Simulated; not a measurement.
A nudged elastic band was laid between two geometries of BF$_{2}$H (4 atoms, charge 0, multiplicity 1).

Method: RKS B3LYP-D4/6-31G* in the program.

```yaml
movable_images: 5
climbing_image: yes
spring: 5.0 eV/Å²
optimiser: quadratic models (default)
start_path: through a guess of the saddle point
force_threshold: 0.03 eV/Å
iteration_limit: 60
end_points: relaxed
```

Image 0:

```xyz
4
Properties=species:S:1:pos:R:3
B 0.279 0.000 0.203
H 0.220 0.000 1.391
F 1.444 0.000 -0.416
F -0.819 0.000 -0.529
```

Image 6:

```xyz
4
Properties=species:S:1:pos:R:3
B -0.619 0.000 -0.132
H 1.316 0.000 0.549
F 2.226 0.000 0.812
F -1.799 0.000 -0.580
```

(1) Which bonds break or form, and what moves?

(2) Give the energies along the band, and the barrier.

(3) What is the geometry of the highest image?

The band took 12 iterations and about 30 core-seconds.

## Answers

(1) Bonds broken: B1–H2, B1–F3. Bonds formed: H2–F3. BF2H becomes BF + FH.

(2) The run converged. The highest image is number 2 of 0 to 6, 4.75 eV above the first end and 0.54 eV above the last; the last end lies 4.21 eV above the first. Neighbouring images differ by up to 2.8 eV, so the band resolves the path poorly. A vibrational analysis at the climbing image gives one clearly imaginary mode, 1173i cm⁻¹: a first-order saddle point. The orbitals stay closed-shell, which can raise the energy where a bond breaks towards radicals; this wasn't checked here.

| image | path coordinate (Å) | energy (eV) | B1–H2 (Å) | B1–F3 (Å) | H2–F3 (Å) |
| --- | --- | --- | --- | --- | --- |
| 0 | 0.00 | 0.00 | 1.19 | 1.32 | 2.18 |
| 1 | 0.58 | 2.00 | 1.17 | 1.43 | 1.62 |
| 2 | 1.15 | 4.75 | 1.36 | 1.87 | 1.16 |
| 3 | 1.62 | 4.31 | 1.80 | 2.35 | 0.96 |
| 4 | 2.09 | 4.24 | 1.98 | 2.69 | 0.95 |
| 5 | 2.56 | 4.22 | 2.02 | 2.88 | 0.95 |
| 6 | 3.02 | 4.21 | 2.05 | 3.00 | 0.95 |

(3) 
```xyz
4
Properties=species:S:1:pos:R:3:forces:R:3
B -0.330 0.000 0.350 -0.02 0.00 -0.02
H 0.860 0.000 1.011 0.02 0.00 0.00
F 1.520 0.000 0.062 0.00 0.00 0.00
F -0.927 0.000 -0.775 0.01 0.00 0.01
```

Time of the run: 34 s on 1 thread of AMD EPYC 7R43 64-Core Processor (Zen 3), with other jobs on the host, peak memory 0.1 GiB.
